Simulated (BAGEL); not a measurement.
**HF/3-21G (density fitting with qzvpp-jkfit) run of C3H4FN (SMILES FC1=CCN1)**

Aim: the energy change on altering one bond length of C3H4FN at HF/3-21G (density fitting with qzvpp-jkfit), from 2 runs. 

Program for the calculation: BAGEL 1.2.2.

1 further run of the same task is left out (set aside as unsound or not needed). Runs told in other sessions of the task aren't counted.

## Step 1: The molecule

The species is C3H4FN (9 atoms), meant as a singlet with charge 0. As SMILES, `FC1=CCN1`. The coordinates come from a PBE0-D4/def2-TZVP relaxation.

Bond lengths: F1–C2 1.313 Å, C2–C3 1.333 Å, C3–C4 1.512 Å, C2–N5 1.396 Å, C4–N5 1.502 Å, C3–H6 1.076 Å, C4–H7 1.092 Å, C4–H8 1.091 Å, N5–H9 1.016 Å. Some angles: F1–C2–C3 136.4°, F1–C2–N5 123.2°, C3–C2–N5 100.2°, C2–C3–C4 86.7°, C3–C4–N5 88.0°, C2–N5–C4 84.8°, C2–C3–H6 137.0°, C4–C3–H6 135.5°, C3–C4–H7 115.8°, C3–C4–H8 116.7°.

## Step 2: A single-point energy at HF/3-21G (density fitting with qzvpp-jkfit)

The input, job.json:

```json
{ "bagel" : [

{
  "title" : "molecule",
  "basis" : "3-21g",
  "df_basis" : "qzvpp-jkfit",
  "angstrom" : true,
  "geometry" : [
    { "atom" : "F", "xyz" : [       1.074100,       1.340400,       1.583300 ] },
    { "atom" : "C", "xyz" : [       0.534800,       0.590000,       0.650300 ] },
    { "atom" : "C", "xyz" : [       0.975100,      -0.222700,      -0.310100 ] },
    { "atom" : "C", "xyz" : [      -0.478000,      -0.458100,      -0.654900 ] },
    { "atom" : "N", "xyz" : [      -0.837800,       0.551700,       0.397600 ] },
    { "atom" : "H", "xyz" : [       1.920400,      -0.469500,      -0.760200 ] },
    { "atom" : "H", "xyz" : [      -0.865700,      -1.453500,      -0.427700 ] },
    { "atom" : "H", "xyz" : [      -0.805100,      -0.135800,      -1.645100 ] },
    { "atom" : "H", "xyz" : [      -1.429100,       0.211100,       1.149900 ] }
  ]
},

{ "title" : "hf" },

{ "title" : "print", "file" : "orbitals.molden", "orbitals" : true }

]}
```

Started as:

```console
$ BAGEL_NUM_THREADS=1 BAGEL job.json > job.out
```

What it wrote:

```text
* using 1 threads per process

  ===============================================================
  ===============================================================

  *** Geometry ***

  { "atom" : "F", "xyz" : [      2.029755,      2.532989,      2.992003 ] },
  { "atom" : "C", "xyz" : [      1.010626,      1.114938,      1.228889 ] },
  { "atom" : "C", "xyz" : [      1.842672,     -0.420842,     -0.586004 ] },
  { "atom" : "C", "xyz" : [     -0.903289,     -0.865684,     -1.237582 ] },
  { "atom" : "N", "xyz" : [     -1.583213,      1.042562,      0.751355 ] },
  { "atom" : "H", "xyz" : [      3.629030,     -0.887226,     -1.436570 ] },
  { "atom" : "H", "xyz" : [     -1.635936,     -2.746717,     -0.808236 ] },
  { "atom" : "H", "xyz" : [     -1.521419,     -0.256625,     -3.108788 ] },
  { "atom" : "H", "xyz" : [     -2.700608,      0.398921,      2.172996 ] },

  Number of auxiliary basis functions:      451

  Since a DF basis is specified, we compute 2- and 3-index integrals:
    o Being stored without compression. Storage requirement is 0.010 GB

  Number of basis functions:       53
  Number of electrons      :       38

    * METHOD: MOLECULE                             0.12

  *** RHF ***

  === Nuclear Repulsion ===
   170.0031622901

      * DIIS with orbital gradients will be used.

  === RHF iteration (3-21g) ===
      0       -268.12517528          0.02174583           0.02
      1       -268.21582688          0.01059676           0.02
      2       -268.23575245          0.00180294           0.02
      3       -268.23692912          0.00037732           0.02
      4       -268.23699662          0.00016333           0.02
      5       -268.23701307          0.00005077           0.02
      6       -268.23701488          0.00002051           0.02
      7       -268.23701517          0.00000727           0.02
      8       -268.23701521          0.00000225           0.02
      9       -268.23701521          0.00000115           0.02
     10       -268.23701521          0.00000030           0.02
     11       -268.23701521          0.00000011           0.02
     12       -268.23701521          0.00000005           0.02
     13       -268.23701521          0.00000001           0.02
     14       -268.23701521          0.00000001           0.02
    * SCF iteration converged.

    * Permanent dipole moment:
           (    0.255627,     0.847598,     0.165667) a.u.

    * METHOD: HF                                   0.38

    * METHOD: PRINT                                0.01

  ===============================================================
```

Wall time 0.64 s (1 thread of Arm Neoverse V2, shared host).

## Step 3: The distorted shape at the same level

The input, hf.json:

```json
{ "bagel" : [

{
  "title" : "molecule",
  "basis" : "3-21g",
  "df_basis" : "qzvpp-jkfit",
  "angstrom" : true,
  "geometry" : [
    { "atom" : "F", "xyz" : [   -0.060259,    1.636560,    2.123420 ] },
    { "atom" : "C", "xyz" : [   -0.599559,    0.886160,    1.190420 ] },
    { "atom" : "C", "xyz" : [   -0.159259,    0.073460,    0.230020 ] },
    { "atom" : "C", "xyz" : [   -1.612359,   -0.161940,   -0.114780 ] },
    { "atom" : "N", "xyz" : [   -1.972159,    0.847860,    0.937720 ] },
    { "atom" : "H", "xyz" : [    1.920400,   -0.469500,   -0.760200 ] },
    { "atom" : "H", "xyz" : [   -2.000059,   -1.157340,    0.112420 ] },
    { "atom" : "H", "xyz" : [   -1.939459,    0.160360,   -1.104980 ] },
    { "atom" : "H", "xyz" : [   -2.563459,    0.507260,    1.690020 ] }
  ]
},
{ "title" : "hf" },
{ "title" : "print", "file" : "orbitals.molden", "orbitals" : true }

]}
```

Started as:

```console
$ BAGEL_NUM_THREADS=1 BAGEL hf.json > hf.out
```

What it wrote:

```text
* using 1 threads per process

  ===============================================================
  ===============================================================

  *** Geometry ***

  { "atom" : "F", "xyz" : [     -0.113873,      3.092650,      4.012682 ] },
  { "atom" : "C", "xyz" : [     -1.133002,      1.674600,      2.249568 ] },
  { "atom" : "C", "xyz" : [     -0.300956,      0.138819,      0.434675 ] },
  { "atom" : "C", "xyz" : [     -3.046917,     -0.306022,     -0.216903 ] },
  { "atom" : "N", "xyz" : [     -3.726840,      1.602223,      1.772034 ] },
  { "atom" : "H", "xyz" : [      3.629030,     -0.887226,     -1.436570 ] },
  { "atom" : "H", "xyz" : [     -3.779564,     -2.187056,      0.212443 ] },
  { "atom" : "H", "xyz" : [     -3.665046,      0.303036,     -2.088110 ] },
  { "atom" : "H", "xyz" : [     -4.844235,      0.958582,      3.193675 ] },

  Number of auxiliary basis functions:      451

  Since a DF basis is specified, we compute 2- and 3-index integrals:
    o Being stored without compression. Storage requirement is 0.010 GB

  Number of basis functions:       53
  Number of electrons      :       38

    * METHOD: MOLECULE                             0.12

  *** RHF ***

  === Nuclear Repulsion ===
   166.6037756824

      * DIIS with orbital gradients will be used.

  === RHF iteration (3-21g) ===
      0       -267.86113328          0.02205232           0.02
      1       -267.96301305          0.01212832           0.02
      2       -267.99325083          0.00241874           0.02
      3       -267.99537703          0.00139339           0.02
      4       -267.99587875          0.00024079           0.02
      5       -267.99593400          0.00007937           0.02
      6       -267.99594084          0.00004282           0.02
      7       -267.99594327          0.00002654           0.02
      8       -267.99594472          0.00000993           0.02
      9       -267.99594492          0.00000435           0.02
     10       -267.99594493          0.00000151           0.02
     11       -267.99594493          0.00000048           0.02
     12       -267.99594493          0.00000028           0.02
     13       -267.99594493          0.00000010           0.02
     14       -267.99594493          0.00000005           0.02
     15       -267.99594493          0.00000003           0.02
     16       -267.99594493          0.00000002           0.02
     17       -267.99594493          0.00000001           0.02
    * SCF iteration converged.

    * Permanent dipole moment:
           (    0.559827,     0.760651,     0.088714) a.u.

    * METHOD: HF                                   0.43

    * METHOD: PRINT                                0.01

  ===============================================================
```

It took 0.68 s on 1 thread of Arm Neoverse V2, shared host.

## Step 4: Summary of results

At HF/3-21G (density fitting with qzvpp-jkfit):

| quantity | value |
| --- | --- |
| first shape: total energy | -268.23702 Eh |
| first shape: dipole moment | 2.29 D |
| first shape: HOMO energy | -9.20 eV |
| first shape: LUMO energy | 5.37 eV |
| first shape: HOMO–LUMO gap | 14.56 eV |
| distorted shape: total energy | -267.99594 Eh |
| distorted shape: dipole moment | 2.41 D |
| distorted shape: HOMO energy | -9.29 eV |
| distorted shape: LUMO energy | -0.02 eV |
| distorted shape: HOMO–LUMO gap | 9.27 eV |
| energy change with the C3–H6 bond stretched from 1.076 to 2.367 Å | 6.560 eV |

**Reading.** One bond (distorted shape) is far stretched, which a spin-restricted single reference describes badly; a broken-symmetry solution may lie lower. With the C3–H6 bond stretched from 1.076 to 2.367 Å the energy rises by 6.56 eV (151 kcal/mol). The first shape isn't relaxed at this level, so the change isn't measured from a minimum. A restricted reference can't describe the breaking bond well at this length.
